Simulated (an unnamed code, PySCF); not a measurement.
A molecule has these computed properties:

| Property | Value |
|---|---|
| highest occupied level (PBE0/def2-TZVPD, PySCF; gas phase, geometry PBE0-D3(BJ)/def2-TZVPD) | -17.11 eV |
| orbital gap (PBE/def2-TZVPD, PySCF; gas phase, geometry PBE0-D3(BJ)/def2-TZVPD) | 4.35 eV |
| mean static polarisability (PBE/def2-TZVPD, PySCF; gas phase, geometry PBE0-D3(BJ)/def2-TZVPD) | 13.1 bohr³ |
| orbital gap (PBE/def2-TZVPD, PySCF; gas phase, geometry r2SCAN-D4/def2-TZVPD) | 4.36 eV |
| vertical electron affinity (to the doublet; negative means unbound) (CCSD(T)/CBS(def2-TZVPPD,def2-QZVPPD), the unnamed code; geometry B3LYP-D3(BJ)/def2-TZVP (unnamed code). Frozen core, no spin-orbit coupling) | 8.28 eV |
| highest occupied level (PBE/def2-TZVPD, PySCF; gas phase, geometry r2SCAN-D4/def2-TZVPD) | -15.85 eV |
| orbital gap (PBE0/def2-TZVPD, PySCF; gas phase, geometry PBE0-D3(BJ)/def2-TZVPD) | 6.56 eV |
| mean static polarisability (PBE/def2-TZVPD, PySCF; gas phase, geometry r2SCAN-D4/def2-TZVPD) | 13.0 bohr³ |
| vertical ionisation energy (to the doublet) (CCSD(T)/CBS(def2-TZVPPD,def2-QZVPPD), the unnamed code; geometry B3LYP-D3(BJ)/def2-TZVP (unnamed code). Frozen core, no spin-orbit coupling) | 20.48 eV |

Question: Identify it.
(A) HBe+ (SMILES [BeH+])
(B) BeF2 (SMILES [F][Be][F])
(C) H2Be (SMILES [BeH2])
(D) BeBrF (SMILES [F][Be][Br])

Answer: A, HBe+ (SMILES [BeH+]). The others differ: BeF2 (SMILES [F][Be][F]) has orbital gap 11.07 eV (PBE0/def2-TZVPD, PySCF; gas phase, geometry PBE0-D3(BJ)/def2-TZVP) and highest occupied level -9.77 eV (PBE/def2-TZVPD, PySCF; gas phase, geometry r2SCAN-D4/def2-TZVP); BeBrF (SMILES [F][Be][Br]) has highest occupied level -9.10 eV (PBE0/def2-TZVPD, PySCF; gas phase, geometry PBE0-D3(BJ)/def2-TZVP) and orbital gap 8.35 eV (PBE0/def2-TZVPD, PySCF; gas phase, geometry PBE0-D3(BJ)/def2-TZVP); H2Be (SMILES [BeH2]) has highest occupied level -8.81 eV (PBE0/def2-TZVPD, PySCF; gas phase, geometry PBE-D3(BJ)/def2-TZVPD) and orbital gap 7.95 eV (PBE0/def2-TZVPD, PySCF; gas phase, geometry PBE-D3(BJ)/def2-TZVPD).

The unnamed code is a quantum-chemistry and plane-wave program.
